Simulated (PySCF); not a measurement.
Gas-phase reaction: 2 Al(CH3)3 + C4H8 (1-butene) ⇌ 2 AlCH3 + 2 C4H10 (n-butane)

Energies from PySCF, thermal terms from the rigid-rotor harmonic-oscillator model, ideal gas at 1 bar. S°(298 K) at PBE0/def2-TZVP differs from the NASA 1993 table for C4H8 (1-butene) (-15 J/mol/K), C4H10 (n-butane) (-9 J/mol/K); whether the harmonic model or the table's entry is off was not settled. † marks an energy on the PBE0/def2-TZVP geometry and frequencies; other levels use their own. CCSD(T) freezes the core. 6-31G* has spherical d functions here. All species are closed-shell singlets. B3LYP is the form with VWN-RPA correlation. Methyl groups turn as free rotors in Al(CH3)3. AlCH3: computed as isolated molecules; such fragments, hydroxides, amides, oligomers or adducts are transient or little studied in the gas. CCSD(T) isn't extrapolated to the basis-set limit. The harmonic model lacks anharmonicity and excited electronic states, which grow with temperature; levels with a mode under 35 cm⁻¹ are left out. Internal rotation in C4H8 (1-butene), C4H10 (n-butane) is treated as a harmonic vibration of one conformer, which makes the entropy rough.

ΔH° and ΔS° at 298 K: B3LYP/def2-TZVP† 220 kJ, 92 J/K; CCSD(T)/def2-SVP† 156 kJ, 92 J/K; HF/6-31G* 150 kJ, 91 J/K; HF/def2-TZVP† 192 kJ, 92 J/K; M06-2X/def2-TZVP† 227 kJ, 92 J/K.

Question: With the heat capacities included, give log10 K (1 bar) at 600, 800, 1200, 1600, 1800 K from B3LYP/def2-TZVP†, CCSD(T)/def2-SVP†, HF/6-31G*, HF/def2-TZVP†, M06-2X/def2-TZVP†.

Answer: 
| T (K) | B3LYP/def2-TZVP† | CCSD(T)/def2-SVP† | HF/6-31G* | HF/def2-TZVP† | M06-2X/def2-TZVP† |
|---|---|---|---|---|---|
| 600 | -14.6 | -9.0 | -8.5 | -12.1 | -15.2 |
| 800 | -10.0 | -5.7 | -5.4 | -8.1 | -10.4 |
| 1200 | -5.4 | -2.5 | -2.4 | -4.1 | -5.7 |
| 1600 | -3.1 | -1.0 | -0.8 | -2.1 | -3.3 |
| 1800 | -2.3 | -0.4 | -0.3 | -1.5 | -2.5 |
